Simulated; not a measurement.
**Molecular dynamics of C$_{4}$H$_{5}$ClO**

Input file:

```yaml
crystal:
  periodic: [false, false, false]
  atoms:
    - { symbol: C, position_ang: [0.373688, -1.301683, 0.401093] }
    - { symbol: C, position_ang: [-0.127943, -0.055623, -0.33775] }
    - { symbol: C, position_ang: [-1.051697, -0.153796, -1.30642] }
    - { symbol: O, position_ang: [-1.835115, -0.251625, -2.235669] }
    - { symbol: C, position_ang: [0.301656, 1.302207, 0.14519] }
    - { symbol: Cl, position_ang: [-0.559593, 1.813018, 1.745802] }
    - { symbol: H, position_ang: [-0.041708, -2.219523, -0.038292] }
    - { symbol: H, position_ang: [0.079122, -1.253547, 1.463463] }
    - { symbol: H, position_ang: [1.474112, -1.355732, 0.352427] }
    - { symbol: H, position_ang: [1.37618, 1.31186, 0.406109] }
    - { symbol: H, position_ang: [0.076599, 2.107545, -0.575354] }
basis:
  gaussian: { orbitals: STO-3G }
hamiltonian:
  xc: r2scan
md:
  timestep: 0.5
  n_steps: 400
  ensemble: nve
  temperature: 1000.0
  initial_velocities: maxwell_boltzmann
  seed: 687604
scf:
  lower_state_search: "off"
```

Launched with:

```bash
$ dft run input.yaml --threads 1 --pin off --max-ram 2048MiB --backend cpu --events-out ev --progress --plain --runs-dir out
```

It starts from a relaxed structure.

Output, in part (step lines, the closing report, with atoms numbered from 0):

```
md step     0: t =     0.00 fs  T =  1000.0 K  F+E_penalty+E_count = -18579.26593970 eV  E_kin = 1.163340 eV  conserved = -18578.10259971 eV  (14 SCF iters)
md step     1: t =     0.50 fs  T =   961.7 K  F+E_penalty+E_count = -18579.22115365 eV  E_kin = 1.118765 eV  conserved = -18578.10238879 eV  (20 SCF iters)
md step     2: t =     1.00 fs  T =   857.0 K  F+E_penalty+E_count = -18579.09687557 eV  E_kin = 0.997004 eV  conserved = -18578.09987116 eV  (20 SCF iters)
md step     3: t =     1.50 fs  T =   721.1 K  F+E_penalty+E_count = -18578.93481831 eV  E_kin = 0.838872 eV  conserved = -18578.09594652 eV  (20 SCF iters)
md step     4: t =     2.00 fs  T =   604.1 K  F+E_penalty+E_count = -18578.79589847 eV  E_kin = 0.702822 eV  conserved = -18578.09307662 eV  (20 SCF iters)
md step     5: t =     2.50 fs  T =   542.0 K  F+E_penalty+E_count = -18578.72381070 eV  E_kin = 0.630570 eV  conserved = -18578.09324036 eV  (20 SCF iters)
md step     6: t =     3.00 fs  T =   533.9 K  F+E_penalty+E_count = -18578.71684808 eV  E_kin = 0.621085 eV  conserved = -18578.09576340 eV  (20 SCF iters)
md step     7: t =     3.50 fs  T =   549.1 K  F+E_penalty+E_count = -18578.73703891 eV  E_kin = 0.638739 eV  conserved = -18578.09829985 eV  (20 SCF iters)
[... lines left out ...]
md step   397: t =   198.50 fs  T =   628.3 K  F+E_penalty+E_count = -18578.82996408 eV  E_kin = 0.730930 eV  conserved = -18578.09903435 eV  (21 SCF iters)
md step   398: t =   199.00 fs  T =   597.3 K  F+E_penalty+E_count = -18578.79219052 eV  E_kin = 0.694914 eV  conserved = -18578.09727683 eV  (21 SCF iters)
md step   399: t =   199.50 fs  T =   560.3 K  F+E_penalty+E_count = -18578.74770815 eV  E_kin = 0.651775 eV  conserved = -18578.09593294 eV  (21 SCF iters)
md step   400: t =   200.00 fs  T =   534.2 K  F+E_penalty+E_count = -18578.71700638 eV  E_kin = 0.621465 eV  conserved = -18578.09554124 eV  (21 SCF iters)
Total energy: -18578.71701170 eV, -682.7552570731 hartree
Atom 0 at     0.538637    -1.449797     0.241896 Å, force    -5.006813    -0.598318    -0.582886 eV/Å
Atom 1 at    -0.207646    -0.147669    -0.190510 Å, force     1.653691    -0.734886     0.626861 eV/Å
Atom 2 at    -1.052582    -0.174470    -1.195288 Å, force     0.156217     0.118729     0.165422 eV/Å
Atom 3 at    -1.804243    -0.116849    -2.127773 Å, force    -1.517019    -0.074176    -1.593738 eV/Å
Atom 4 at     0.329431     1.184359     0.251345 Å, force    -0.145558    -0.630051    -0.110521 eV/Å
Atom 5 at    -0.628485     1.905917     1.642377 Å, force    -0.482756     0.414689     1.162656 eV/Å
Atom 6 at    -0.232536    -2.321771     0.033972 Å, force     2.193980     1.639377     0.972995 eV/Å
Atom 7 at     0.815698    -1.336335     1.273595 Å, force     0.087674    -0.382785     1.167163 eV/Å
Atom 8 at     1.395303    -1.589122    -0.344452 Å, force     2.109281    -0.453682    -1.425683 eV/Å
Atom 9 at     1.340331     0.966536     0.628299 Å, force     0.351535     0.747199    -0.064556 eV/Å
Atom 10 at     0.242165     1.977250    -0.504922 Å, force     0.599767    -0.046094    -0.317713 eV/Å
Dipole moment:     0.348159    -0.317390    -0.340482 e Å
```

The steps, from the saved trajectory:

```tsv
time (fs)	T (K)	potential energy less start (eV)	conserved less start (meV/atom)
0	1000	0.000	0.00
6.5	347	0.768	0.78
13	567	0.508	0.36
19.5	661	0.395	0.11
26	286	0.840	0.81
32.5	521	0.561	0.33
39	701	0.349	0.11
45.5	373	0.739	0.81
52	563	0.510	0.18
58.5	595	0.473	0.13
65	275	0.853	0.86
71.5	520	0.560	0.19
78	593	0.476	0.23
84.5	272	0.856	0.87
91	686	0.367	0.09
97.5	622	0.442	0.17
104	374	0.737	0.80
110.5	649	0.409	0.09
117	486	0.600	0.25
123.5	303	0.819	0.81
130	536	0.542	0.20
136.5	548	0.530	0.37
143	315	0.805	0.76
149.5	724	0.323	0.13
156	451	0.643	0.40
162.5	440	0.659	0.62
169	630	0.433	0.18
175.5	418	0.683	0.53
182	438	0.661	0.65
188.5	690	0.363	0.27
195	346	0.768	0.68
```

All steps were run. The conserved energy stayed within 0.95 meV per atom of its start (net change 0.64 meV per atom), so the integration is sound. Over the second half the temperature averaged 0.49 of the 1000 K drawn at the start: a run that starts near a minimum puts about half its kinetic energy into the potential. A run of 0.2 ps of so small a system gives no equilibrium averages. Limits of this set-up: minimal basis.

The same pairs are bonded in the first frame and the last. Pairs count as bonded within 1.25 times the sum of covalent radii (0.12 Å more for H–H).

Last frame:

```xyz
11
Properties=species:S:1:pos:R:3
C 0.539 -1.450 0.242
C -0.208 -0.148 -0.191
C -1.053 -0.174 -1.195
O -1.804 -0.117 -2.128
C 0.329 1.184 0.251
Cl -0.628 1.906 1.642
H -0.233 -2.322 0.034
H 0.816 -1.336 1.274
H 1.395 -1.589 -0.344
H 1.340 0.967 0.628
H 0.242 1.977 -0.505
```

The run took 19 min on 1 thread of Arm Neoverse V1, on a shared host, peak memory 0.092 GiB.
